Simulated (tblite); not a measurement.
# C2H4ClNO (SMILES N/C=C(/O)Cl) at GFN2-xTB

Aim: a geometry optimisation of C2H4ClNO. The job is set up through a Python script.

The calculation is run with tblite 0.8.0.

38 further runs of the same task are left out: 4 that didn't finish, 34 set aside as unsound or not needed.

**1. The system as given**

The species is C2H4ClNO (9 atoms), meant as a singlet with charge 0. SMILES: `N/C=C(/O)Cl`. The shape is that of a GFN2-xTB optimisation. This is one conformer, not always the lowest. The run starts from this shape.

Bond lengths: N1–C2 1.386 Å, C2–C3 1.331 Å, C3–O4 1.358 Å, C3–Cl5 1.754 Å, N1–H6 1.011 Å, N1–H7 1.009 Å, C2–H8 1.079 Å, O4–H9 0.965 Å. Angles: N1–C2–C3 125.6°, C2–C3–O4 123.3°, C2–C3–Cl5 121.3°, O4–C3–Cl5 115.3°, N1–C2–H8 116.3°, C3–C2–H8 118.0°, C2–N1–H6 113.6°, C2–N1–H7 114.4°, C3–O4–H9 110.2°, H6–N1–H7 112.7°.

**2. A structure relaxation at GFN2-xTB**

geom.xyz reads:

```xyz
9
start geometry
N      0.185350     0.237250    -1.598360
C     -0.163070    -0.445500    -0.443690
C     -0.079070     0.033020     0.795280
O     -0.460680    -0.668220     1.893810
Cl     0.591930     1.621260     1.115890
H      0.747870     1.059760    -1.427880
H      0.560800    -0.345880    -2.330810
H     -0.597500    -1.423440    -0.580000
H     -0.785630    -0.068240     2.575760
```

job.py reads:

```python
import json
import numpy as np
from tblite.interface import Calculator
from tblite.interface import symbols_to_numbers
from scipy.optimize import minimize

symbols = list(map(str, np.loadtxt("geom.xyz", skiprows=2, usecols=0, dtype=str, ndmin=1)))
numbers = np.array(symbols_to_numbers(symbols))
positions = np.loadtxt("geom.xyz", skiprows=2, usecols=(1, 2, 3), ndmin=2) / 0.5291772

calc = Calculator("GFN2-xTB", numbers, positions, charge=0, uhf=0)
calc.set("verbosity", 0)
calc.set("accuracy", 0.01)
last, frames, energies, grads = [None], [], [], []

def fun(x):
    calc.update(x.reshape(-1, 3))
    last[0] = calc.singlepoint(last[0])
    return float(last[0].get('energy')), last[0].get('gradient').ravel()

def show(x):
    e, g = fun(x)
    frames.append(x.reshape(-1, 3).tolist())
    energies.append(e)
    grads.append(g.reshape(-1, 3).tolist())
    print(f"{len(energies) - 1:4d} {e:16.9f} {np.abs(g).max():12.3e} {np.linalg.norm(g):12.3e}")

print("step      energy/Eh       max grad     grad norm")
show(positions.ravel())
opt = minimize(fun, positions.ravel(), jac=True, method="BFGS", callback=show, options={"gtol": 3e-05, "maxiter": 500})
print("converged:", opt.success, "-", opt.message)
fun(opt.x)
result = last[0]
final = opt.x.reshape(-1, 3)
print("final geometry (angstrom)")
for s, p in zip(symbols, final * 0.529177210903):
    print(f"{s:<2} {p[0]:12.6f} {p[1]:12.6f} {p[2]:12.6f}")
print(f"total energy: {result.get('energy') * 627.5095:.8f} kcal/mol")
eps = np.atleast_2d(result.get("orbital-energies")) * 27.211386
occ = np.atleast_2d(result.get("orbital-occupations"))
filled = occ.sum(axis=0) if eps.shape[0] == 1 else occ[0]
homo = np.nonzero(filled > 0.5)[0].max()
print("  MO   occupation   energy/eV")
for i in range(max(0, homo - 4), min(eps.shape[1], homo + 5)):
    print(f"{i + 1:4d} {filled[i]:10.4f} {eps[0, i]:12.4f}")
mu = result.get("dipole") * 2.541746
print(f"|mu|: {np.linalg.norm(mu):.4f} D, components " + " ".join(f"{c:.4f}" for c in mu))
q = result.get("charges")
print("Charges:", " ".join(f"{s}{i + 1}={c:+.4f}" for i, (s, c) in enumerate(zip(symbols, q))))
out = {k: np.asarray(result.get(k)).tolist() for k in ("energy", "gradient", "charges", "dipole", "orbital-energies", "orbital-occupations")}
out.update(symbols=symbols, positions=(positions * 0.529177210903).tolist(), final=final.tolist(), frames=frames, step_energies=energies, grads=grads, success=bool(opt.success))
json.dump(out, open("results.json", "w"))
```

Command:

```
$ python job.py
```

The log of the run:

```text
step      energy/Eh       max grad     grad norm
   0    -17.827822281    4.104e-04    8.555e-04
   1    -17.827822710    1.609e-04    2.548e-04
   2    -17.827822777    1.030e-04    1.865e-04
   3    -17.827822841    1.065e-04    1.664e-04
   4    -17.827822880    6.332e-05    1.672e-04
   5    -17.827822939    9.764e-05    1.931e-04
   6    -17.827823018    1.069e-04    2.320e-04
   7    -17.827823117    1.422e-04    2.435e-04
   8    -17.827823205    1.180e-04    2.116e-04
   9    -17.827823273    5.543e-05    1.800e-04
  10    -17.827823329    7.652e-05    1.815e-04
  11    -17.827823392    8.778e-05    2.091e-04
  12    -17.827823482    9.183e-05    2.513e-04
  13    -17.827823610    1.094e-04    2.923e-04
  14    -17.827823769    1.368e-04    3.019e-04
  15    -17.827823919    1.352e-04    2.701e-04
  16    -17.827824036    9.730e-05    2.439e-04
  17    -17.827824143    9.707e-05    2.531e-04
  18    -17.827824270    9.706e-05    2.768e-04
  19    -17.827824403    8.648e-05    2.583e-04
  20    -17.827824492    5.861e-05    1.776e-04
  21    -17.827824531    4.938e-05    1.186e-04
  22    -17.827824553    4.883e-05    1.124e-04
  23    -17.827824579    4.551e-05    1.258e-04
  24    -17.827824608    4.411e-05    1.248e-04
  25    -17.827824630    3.674e-05    9.421e-05
  26    -17.827824642    3.184e-05    7.445e-05
  27    -17.827824652    3.584e-05    8.091e-05
  28    -17.827824667    3.918e-05    1.012e-04
  29    -17.827824686    4.655e-05    1.090e-04
  30    -17.827824703    3.327e-05    8.892e-05
  31    -17.827824714    3.300e-05    7.129e-05
  32    -17.827824723    2.926e-05    7.474e-05
converged: True - Optimization terminated successfully.
final geometry (angstrom)
N      0.183621     0.237108    -1.597760
C     -0.162283    -0.445384    -0.442603
C     -0.074483     0.032185     0.796414
O     -0.451559    -0.667772     1.896532
Cl     0.598843     1.621346     1.114666
H      0.744262     1.061064    -1.428017
H      0.559334    -0.345558    -2.330448
H     -0.597453    -1.423156    -0.578292
H     -0.800282    -0.069822     2.569507
total energy: -11187.12937812 kcal/mol
  MO   occupation   energy/eV
  11     2.0000     -12.7705
  12     2.0000     -12.2700
  13     2.0000     -11.8905
  14     2.0000     -11.6689
  15     2.0000      -9.6990
  16     0.0000      -5.2699
  17     0.0000      -3.9293
  18     0.0000      -0.0499
  19     0.0000       0.4352
|mu|: 0.9511 D, components 0.2663 -0.0742 -0.9100
Charges: N1=-0.2707 C2=-0.0104 C3=+0.1712 O4=-0.3917 Cl5=-0.2213 H6=+0.1679 H7=+0.1663 H8=+0.0692 H9=+0.3195
```

It took 1.6 s on 1 thread of Intel Xeon at 2.50GHz (Skylake/Cascade Lake), shared host; peak memory 0.081 GiB.

Steps, from the record of the run:

```tsv
step	energy from the first frame kept (eV)	largest force (eV/Å)
0	0.0000	0.0280
2	0.0000	0.0060
4	0.0000	0.0046
6	0.0000	0.0067
8	0.0000	0.0065
10	0.0000	0.0059
12	0.0000	0.0062
14	0.0000	0.0079
16	0.0000	0.0057
18	-0.0001	0.0066
20	-0.0001	0.0044
22	-0.0001	0.0028
24	-0.0001	0.0027
26	-0.0001	0.0020
28	-0.0001	0.0025
30	-0.0001	0.0021
32	-0.0001	0.0019
```

After the run. Bond lengths: N1–C2 1.386 Å, C2–C3 1.331 Å, C3–O4 1.357 Å, C3–Cl5 1.755 Å, N1–H6 1.011 Å, N1–H7 1.009 Å, C2–H8 1.079 Å, O4–H9 0.965 Å. Angles: N1–C2–C3 125.7°, C2–C3–O4 123.5°, C2–C3–Cl5 121.3°, O4–C3–Cl5 115.2°, N1–C2–H8 116.2°, C3–C2–H8 118.0°, C2–N1–H6 113.6°, C2–N1–H7 114.5°, C3–O4–H9 110.2°, H6–N1–H7 112.7°.

**3. Outcome**

Level: GFN2-xTB.

| quantity | value |
| --- | --- |
| total energy at the end | -17.82782 Eh |
| dipole moment | 0.95 D |
| HOMO energy | -9.70 eV |
| LUMO energy | -5.27 eV |
| HOMO–LUMO gap | 4.43 eV |

**Reading.** At the final geometry: Bond lengths: N1–C2 1.386 Å, C2–C3 1.331 Å, C3–O4 1.357 Å, C3–Cl5 1.755 Å, N1–H6 1.011 Å, N1–H7 1.009 Å, C2–H8 1.079 Å, O4–H9 0.965 Å. Angles: N1–C2–C3 125.7°, C2–C3–O4 123.5°, C2–C3–Cl5 121.3°, O4–C3–Cl5 115.2°, N1–C2–H8 116.2°, C3–C2–H8 118.0°, C2–N1–H6 113.6°, C2–N1–H7 114.5°, C3–O4–H9 110.2°, H6–N1–H7 112.7°. The optimisation took 32 steps and changed the energy by -0.000 eV. Mulliken charges run from -0.39 on O4 to +0.32 on H9.
